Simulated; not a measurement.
Ideal-gas functions of `N[SiH3]` at 400 K and 1 bar, from a frequency run at PBE0-D4/def2-TZVP.

Molar mass 47.13 g/mol, point group Cs (symmetry number 1), electronic degeneracy 1, moments of inertia 7.373, 39.764, 41.167 u Å². Harmonic wavenumbers (cm⁻¹, unscaled): 174, 389, 625, 701, 852, 916, 924, 978, 984, 1585, 2176, 2227, 2232, 3603, 3695.

Use S(trans) = R[1.5 ln M + 2.5 ln T − 1.1517]; rotational temperatures θ = 24.2544 K / I; S(rot) = R[ln(√π/σ · √(T³/θAθBθC)) + 1.5]; for each mode x = 1.438777 ν̃/T, S = R[x/(eˣ − 1) − ln(1 − e⁻ˣ)] and H = RT x/(eˣ − 1); 1 cm⁻¹ = 0.0119627 kJ/mol; R = 8.31446 J/(mol·K).

Q: By hand: the entropy, in J/(mol·K).

A: Translation 163.0. Rotation: θ = 3.2896, 0.61, 0.5892 K, giving 91.3. Vibration, mode by mode: 12.35, 6.17, 3.13, 2.53, 1.64, 1.37, 1.34, 1.14, 1.12, 0.19, 0.03, 0.02, 0.02, 0.00, 0.00, in all 31.1. Electronic 0.0. Sum 285.4 J/(mol·K).

Q: By hand: H − E and G − E in kJ/mol, counted from the electronic energy.

A: Zero-point energy ½ × 22061 × 0.0119627 = 132.0; thermal vibration 7.7; translation, rotation and pV give 4 RT = 13.3. H − E = 153.0 kJ/mol, and G − E = 153.0 − 400 × 285.4/1000 = 38.8 kJ/mol.

Vibration gives 11 % of the entropy.

Wall-clock times of runs on this molecule (7 atoms): PBE0-D4/def2-TZVP relaxation, 4 s; PBE0-D4/def2-TZVP vibrational analysis, 15 s. They ran on 4 threads of Arm Neoverse V2. The hosts were shared, and the program was a development build.
